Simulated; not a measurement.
`C=C(Cl)OC` and `C=C(C=N)OC` differ in one atom or group.

PBE0-D4/def2-TZVP geometries, multiplicity 1. Each molecule was computed in one conformer, which needn't be the lowest.

| property | `C=C(Cl)OC` |
| --- | --- |
| LUMO energy (PBE/def2-TZVPP) / eV | -0.84 |
| HOMO energy (B3LYP/def2-TZVPP) / eV | -6.83 |
| HOMO–LUMO gap (PBE/def2-TZVPP) / eV | 5.02 |
| LUMO energy (ωB97M-V/def2-TZVPP) / eV | 2.28 |
| HOMO–LUMO gap (B3LYP/def2-TZVPP) / eV | 6.75 |
| size of the dipole moment (ωB97M-V/def2-TZVPP) / D | 1.40 |

Q: Give the same properties after the change, and the shifts. (An estimate is asked.)

A: The calculation gave: 
```
                                          property  `C=C(C=N)OC`  shift
                 LUMO energy (PBE/def2-TZVPP) / eV         -2.33  -1.49
               HOMO energy (B3LYP/def2-TZVPP) / eV         -7.37  -0.54
               HOMO–LUMO gap (PBE/def2-TZVPP) / eV          3.81  -1.21
             LUMO energy (ωB97M-V/def2-TZVPP) / eV          0.81  -1.47
             HOMO–LUMO gap (B3LYP/def2-TZVPP) / eV          5.80  -0.95
size of the dipole moment (ωB97M-V/def2-TZVPP) / D          2.76   1.36
```

With PBE0 the HOMO falls by 0.53 eV and the LUMO falls by 1.50 eV, so the gap narrows by about 0.97 eV. PBE moves the HOMO by -0.28 eV and ωB97M-V by -0.50 eV. Dipoles are sizes alone; their direction can turn.

B3LYP here is the variant with VWN-RPA as its local correlation; programs differ in this.

Positive LUMOs are unbound, so they and the gaps depend on the basis.

Wall-clock times of runs on species here (10 to 13 atoms): PBE0-D4/def2-TZVPP single point (2 runs), 2.1 to 3.3 s each; B97M-V/def2-TZVPP single point, 11 s; wB97M-V/def2-TZVPP single point (2 runs), 8.5 to 14 s each; PBE0-D4/def2-TZVP relaxation (2 runs), 26 to 50 s each; PBE0-D4/def2-TZVP vibrational analysis, 3.8 min. They ran on 4 threads of Arm Neoverse V1 or Arm Neoverse V2. The hosts were shared, and the program was a development build.
